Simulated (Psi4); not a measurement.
# AlH3Cl− (SMILES [H][Al-]([H])([H])[Cl]): M06-L/aug-cc-pVDZ, part 2 of 2

Psi4 1.11. Earlier steps stand in the parts before.

**3. The distorted shape: the energy at M06-L/aug-cc-pVDZ**

run_ase.py

```python
import numpy as np
from ase.calculators.psi4 import Psi4
from ase import Atoms

atoms = Atoms(['Al', 'Cl', 'H', 'H', 'H'], positions=[
    [0.227242, 0.398974, 0.011571],
    [0.243542, 0.380194, 2.107591],
    [1.761792, 0.410234, -0.471209],
    [-0.545698, 1.732944, -0.444659],
    [-0.768110, -1.328130, -0.620160],
])
calc = Psi4(atoms=atoms, method='m06-l', basis='aug-cc-pVDZ', memory='1600MB', num_threads=1, charge=-1, multiplicity=1, label='calc', reference='rks')
calc.psi4.set_options({'puream': True, 'e_convergence': 1e-09, 'd_convergence': 1e-08, 'scf_type': 'pk', 'dft_radial_points': 99, 'dft_spherical_points': 590})
atoms.calc = calc

print(f'energy: {atoms.get_potential_energy():.6f} eV')
```

On the command line:

```
$ python run_ase.py
```

calc.dat:

```text
=> Loading Basis Set <=

    Name: AUG-CC-PVDZ
    Role: ORBITAL
    Keyword: BASIS

         ---------------------------------------------------------
                                   SCF
                              RKS Reference
                        1 Threads,   1525 MiB Core
         ---------------------------------------------------------

  ==> Geometry <==

    Molecular point group: c1
    Full point group: C1

    Geometry (in Angstrom), charge = -1, multiplicity = 1:

       Center              X                  Y                   Z               Mass
    ------------   -----------------  -----------------  -----------------  -----------------
         AL          -0.005147011853     0.016030710329    -1.103711177643    26.981538530000
         CL           0.011152988147    -0.002749289671     0.992308822357    34.968852682000
         H            1.529402988147     0.027290710329    -1.586491177643     1.007825032230
         H           -0.778087011853     1.350000710329    -1.559941177643     1.007825032230
         H           -1.000499011853    -1.711073289671    -1.735442177643     1.007825032230

  Running in c1 symmetry.

  Rotational constants: A =      1.92442  B =      0.21364  C =      0.20931 [cm^-1]
  Rotational constants: A =  57692.68559  B =   6404.67572  C =   6275.07415 [MHz]
  Nuclear repulsion =   76.856035291142362

  Charge       = -1
  Multiplicity = 1
  Electrons    = 34
  Nalpha       = 17
  Nbeta        = 17

  ==> Algorithm <==

  SCF Algorithm Type is PK.
  DIIS enabled.
  MOM disabled.
  Fractional occupation disabled.
  Guess Type is SAD.
  Energy threshold   = 1.00e-09
  Density threshold  = 1.00e-08
  Integral threshold = 1.00e-12

  ==> Primary Basis <==

  Basis Set: AUG-CC-PVDZ
    Blend: AUG-CC-PVDZ
    Number of shells: 37
    Number of basis functions: 81
    Number of Cartesian functions: 85
    Spherical Harmonics?: true
    Max angular momentum: 2

  ==> DFT Potential <==

   => LibXC <=

    Version 7.1.2

   => Composite Functional: M06-L <=

    M06-L Meta-GGA XC Functional

    Deriv               =              1
    GGA                 =           TRUE
    Meta                =           TRUE

    Exchange Hybrid     =          FALSE
    MP2 Hybrid          =          FALSE

   => Exchange Functionals <=

    1.0000   XC_MGGA_X_M06_L

   => Correlation Functionals <=

    1.0000   XC_MGGA_C_M06_L

   => LibXC Density Thresholds  <==

    XC_MGGA_C_M06_L:  1.00E-12
    XC_MGGA_X_M06_L:  1.00E-15

   => Molecular Quadrature <=

    Radial Scheme          =       TREUTLER
    Pruning Scheme         =           NONE
    Nuclear Scheme         =       TREUTLER

    Blocking Scheme        =         OCTREE
    BS radius alpha        =              1
    Pruning alpha          =              1
    Radial Points          =             99
    Spherical Points       =            590
    Total Points           =         284267
    Total Blocks           =           2145
    Max Points             =            256
    Max Functions          =             81
    Weights Tolerance      =       1.00E-15

  ==> Integral Setup <==

  Using in-core PK algorithm.
   Calculation information:
      Number of atoms:                   5
      Number of AO shells:              37
      Number of primitives:            127
      Number of atomic orbitals:        85
      Number of basis functions:        81

      Integral cutoff                 1.00e-12
      Number of threads:                 1

  Performing in-core PK
  Using 11032362 doubles for integral storage.
  We computed 247296 shell quartets total.
  Whereas there are 247456 unique shell quartets.

  ==> DiskJK: Disk-Based J/K Matrices <==

    J tasked:                  Yes
    K tasked:                   No
    wK tasked:                  No
    Memory [MiB]:              328
    Schwarz Cutoff:          1E-12

  Cached 50.0% of DFT collocation blocks in 0.810 [GiB].

  Minimum eigenvalue in the overlap matrix is 1.2895504437E-03.
  Reciprocal condition number of the overlap matrix is 1.8465903202E-04.
    Using symmetric orthogonalization.

  ==> Pre-Iterations <==

  SCF Guess: Superposition of Atomic Densities via on-the-fly atomic UHF (no occupation information).

   -------------------------
    Irrep   Nso     Nmo
   -------------------------
     A         81      81
   -------------------------
    Total      81      81
   -------------------------

  ==> Iterations <==

                        Total Energy        Delta E     RMS |[F,P]|

   @RKS iter SAD:  -704.01435259729351   -7.04014e+02   0.00000e+00
   @RKS iter   1:  -704.40445159262367   -3.90099e-01   4.46115e-03 DIIS/ADIIS
   @RKS iter   2:  -704.43861904603659   -3.41675e-02   4.07283e-03 DIIS/ADIIS
   @RKS iter   3:  -704.51113560598276   -7.25166e-02   5.03506e-04 DIIS/ADIIS
   @RKS iter   4:  -704.51243618239778   -1.30058e-03   7.97148e-05 DIIS
   @RKS iter   5:  -704.51247470730641   -3.85249e-05   2.16407e-05 DIIS
   @RKS iter   6:  -704.51247716166108   -2.45435e-06   8.57305e-06 DIIS
   @RKS iter   7:  -704.51247754394308   -3.82282e-07   2.33925e-06 DIIS
   @RKS iter   8:  -704.51247757732176   -3.33787e-08   6.67379e-07 DIIS
   @RKS iter   9:  -704.51247758043860   -3.11684e-09   2.13009e-07 DIIS
   @RKS iter  10:  -704.51247758072350   -2.84899e-10   6.53756e-08 DIIS
   @RKS iter  11:  -704.51247758074351   -2.00089e-11   1.42093e-08 DIIS
   @RKS iter  12:  -704.51247758074476   -1.25056e-12   3.35984e-09 DIIS
  Energy and wave function converged.

  ==> Post-Iterations <==

   Electrons on quadrature grid:
      Ntotal   =   33.9999939842 ; deviation = -6.016e-06

    Orbital Energies [Eh]
    ---------------------

    Doubly Occupied:

       1A   -100.979025     2A    -55.591560     3A     -9.203884
       4A     -6.906981     5A     -6.903209     6A     -6.903059
       7A     -3.915667     8A     -2.424393     9A     -2.421472
      10A     -2.419716    11A     -0.587751    12A     -0.211111
      13A     -0.130208    14A     -0.127078    15A     -0.118342
      16A     -0.068844    17A     -0.042527

    Virtual:

      18A      0.108174    19A      0.109474    20A      0.111432
      21A      0.131805    22A      0.169082    23A      0.182055
      24A      0.184615    25A      0.203981    26A      0.215775
      27A      0.221713    28A      0.227792    29A      0.239189
      30A      0.241089    31A      0.261830    32A      0.279124
      33A      0.283320    34A      0.333995    35A      0.345749
      36A      0.359232    37A      0.368964    38A      0.402383
      39A      0.402969    40A      0.422991    41A      0.438570
      42A      0.450226    43A      0.454814    44A      0.472042
      45A      0.476591    46A      0.486591    47A      0.512083
      48A      0.538008    49A      0.552199    50A      0.584570
      51A      0.592027    52A      0.609217    53A      0.659330
      54A      0.676334    55A      0.731283    56A      0.766746
      57A      0.770004    58A      0.871571    59A      0.887898
      60A      0.905778    61A      0.962950    62A      0.973594
      63A      1.125647    64A      1.148166    65A      1.178008
      66A      1.202122    67A      1.350894    68A      1.351378
      69A      1.413477    70A      1.415601    71A      1.423016
      72A      1.578725    73A      1.889559    74A      1.939035
      75A      1.943549    76A      1.946602    77A      1.994378
      78A      1.999007    79A      2.014047    80A      2.120996
      81A      2.164741

    Final Occupation by Irrep:
              A
    DOCC [    17 ]
    NA   [    17 ]
    NB   [    17 ]

  @RKS Final Energy:  -704.51247758074476

   => Energetics <=

    Nuclear Repulsion Energy =             76.8560352911423621
    One-Electron Energy =               -1134.4386784119221829
    Two-Electron Energy =                 401.2867667683806303
    DFT Exchange-Correlation Energy =     -48.2166012283456809
    Empirical Dispersion Energy =           0.0000000000000000
    VV10 Nonlocal Energy =                  0.0000000000000000
    Total Energy =                       -704.5124775807447577

Computation Completed

Properties will be evaluated at   0.000000,   0.000000,   0.000000 [a0]

Properties computed using the SCF density matrix

 Multipole Moments:

 ------------------------------------------------------------------------------------
     Multipole            Electronic (a.u.)      Nuclear  (a.u.)        Total (a.u.)
 ------------------------------------------------------------------------------------

 L = 1.  Multiply by 2.5417464519 to convert [e a0] to [Debye]
 Dipole X            :          0.5810633           -0.2390379            0.3420255
 Dipole Y            :          0.8973730           -0.3252607            0.5721122
 Dipole Z            :          5.8933009           -4.4613975            1.4319035
 Magnitude           :                                                    1.5794434

 ------------------------------------------------------------------------------------

	total time  =         18 seconds =       0.30 minutes
```

The script printed:

```text
energy: -19170.760986 eV
```

Wall time 20 s (1 thread of Intel Xeon 6975P-C (Granite Rapids), shared host); peak memory 1.2 GiB.

**4. Results**

The summary covers parts 1 to 2.

Level: M06-L/aug-cc-pVDZ.

| quantity | value |
| --- | --- |
| first shape: total energy | -704.53554 Eh |
| first shape: HOMO energy | -1.51 eV |
| first shape: LUMO energy | 2.97 eV |
| first shape: HOMO–LUMO gap (to an unbound level, set by the basis) | 4.47 eV |
| first shape: largest force on an atom | 2.383 eV/Å |
| distorted shape: total energy | -704.51248 Eh |
| distorted shape: HOMO energy | -1.16 eV |
| distorted shape: LUMO energy | 2.94 eV |
| distorted shape: HOMO–LUMO gap (to an unbound level, set by the basis) | 4.10 eV |
| energy change with the Al1–H5 bond stretched from 1.609 to 2.091 Å | 0.628 eV |

**Reading.** With the Al1–H5 bond stretched from 1.609 to 2.091 Å the energy rises by 0.63 eV (60.5 kJ/mol). The first shape isn't relaxed at this level, so the change isn't measured from a minimum. The largest force (first shape) is 2.38 eV/Å: the shape isn't a stationary point for this species at this level.
